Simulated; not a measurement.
H3S⁺, singlet: stretch scan

Starting geometry (PBE0/def2-TZVP stationary point for this spin, not checked as a minimum):

```csv
atom,x (Å),y (Å),z (Å)
S,0.0004,0.0000,-0.0625
H,1.1434,0.0122,0.6691
H,-0.5882,0.9875,0.6590
H,-0.5670,-0.9998,0.6589
```

From there H2 moves along the line of the two atoms named below, all else staying in place; atoms are numbered as listed. Energies are in kJ/mol, counted from the starting geometry at the same level. Kohn–Sham curves are unrestricted where that lies lower.

Basis cc-pVDZ. Only valence electrons are correlated (noble-gas cores frozen). Prefix R: restricted or restricted open-shell reference.

Full CI isn't at hand for all of this; RCCSDTQ serves as the reference, and is uncertain by the last step of the cluster series or more.

```json
{"distance S1-H2 (Å)": "1.091", "RPA-PBE": "158.5"}
{"distance S1-H2 (Å)": "1.231", "RPA-PBE": "30.1"}
{"distance S1-H2 (Å)": "1.357", "RPA-PBE": "0.0"}
{"distance S1-H2 (Å)": "1.517", "RPA-PBE": "19.7"}
{"distance S1-H2 (Å)": "1.682", "RPA-PBE": "69.5"}
{"distance S1-H2 (Å)": "1.920", "RPA-PBE": "153.3"}
{"distance S1-H2 (Å)": "2.146", "RPA-PBE": "225.0"}
```

**Question.** Estimate the RCCSDTQ curve in cc-pVDZ from this one, knowing how RPA-PBE differs from it in such a basis.

**Answer.** The computed RCCSDTQ values, in kJ/mol from the starting point, and the difference of RPA-PBE against them:
```json
{"distance S1-H2 (Å)": "1.091", "RCCSDTQ": "154.6", "RPA-PBE less RCCSDTQ": "3.9"}
{"distance S1-H2 (Å)": "1.231", "RCCSDTQ": "28.3", "RPA-PBE less RCCSDTQ": "1.8"}
{"distance S1-H2 (Å)": "1.357", "RCCSDTQ": "0.0", "RPA-PBE less RCCSDTQ": "0.0"}
{"distance S1-H2 (Å)": "1.517", "RCCSDTQ": "21.7", "RPA-PBE less RCCSDTQ": "-2.0"}
{"distance S1-H2 (Å)": "1.682", "RCCSDTQ": "73.1", "RPA-PBE less RCCSDTQ": "-3.6"}
{"distance S1-H2 (Å)": "1.920", "RCCSDTQ": "158.4", "RPA-PBE less RCCSDTQ": "-5.1"}
{"distance S1-H2 (Å)": "2.146", "RCCSDTQ": "230.9", "RPA-PBE less RCCSDTQ": "-5.9"}
```

The difference spans 9.8 kJ/mol and is largest, -5.9 kJ/mol, at 2.146 Å.

In so small a basis both RPA and the reference are far from their limits and near them at different rates, so the difference would change in a larger set.

Run times: 227 timed runs behind this (inputs of 4 atoms) took 0.46 s to 3.3 min of wall time each (median 2.2 s), on one thread of AMD EPYC. Of these: PBE0/cc-pVDZ (17 runs), 0.79 to 9 s each; PBE/cc-pVDZ (11 runs), 0.8 to 8 s each; CCSD(T)/cc-pVDZ (17 runs), 0.64 to 7 s each; CCSDT(Q)/cc-pVDZ (17 runs), 2.8 to 21 s each; CCSDTQ/cc-pVDZ (11 runs), 49 s to 3.3 min each. Launch command: `dft run in.yaml --threads 1 --pin off --events-out ev --progress --plain --max-ram 2393MiB`. The times give a sense of scale, and aren't a controlled comparison. The hosts were shared, and the program was a development build.
